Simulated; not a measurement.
Input (PBE0/def2-TZVPD):

Input:
```yaml
crystal:
  periodic: [false, false, false]
  atoms:
    - {symbol: C, position_ang: [-0.54485347, -0.18957903, -0.22701755]}
    - {symbol: S, position_ang: [-0.40849046, -0.11078193, 1.39034889]}
    - {symbol: S, position_ang: [0.61281051, 0.18187407, -1.30521731]}
basis:
  gaussian:
    orbitals: def2-TZVPD
hamiltonian:
  xc: {name: PBE0}
total_charge: 1
magnetization: {spin_polarized: true, initial_magnetization: 1}
```

End of the output:

```
integrals: 0.05 GiB planned
804 factors; their error is unknown
mean field: 0.57 GiB planned
mean field evaluation 1: about -22682.1476 eV, gradient 3.7e1 eV
mean field evaluation 2: about -22664.0443 eV, gradient 6.3e1 eV
mean field evaluation 4: about -22688.4989 eV, gradient 2.7e0 eV
mean field evaluation 8: about -22688.5640 eV, gradient 6.5e-2 eV
mean field evaluation 16: about -22688.6251 eV, gradient 1.9e-4 eV
mean field evaluation 32: about -22688.6251 eV, gradient 1.4e-5 eV
mean field -22688.62509436 eV, -833.7915933154 hartree, gradient 1.4e-5 eV, S^2 0.858684; 2 other end points of the search recorded, 0 dependent functions left out
reference -22688.62511780 eV, -833.7915941766 hartree; 19, 18 occupied and 110, 111 virtual orbitals, 804 factors
Total energy: -22688.62511780 eV, -833.7915941766 hartree
```

This state (charge 1, doublet) is run at the relaxed geometry of the species with charge 0 and multiplicity 3.

The determinant is spin-contaminated: <S^2> is 0.86 against 0.75 for a pure state.
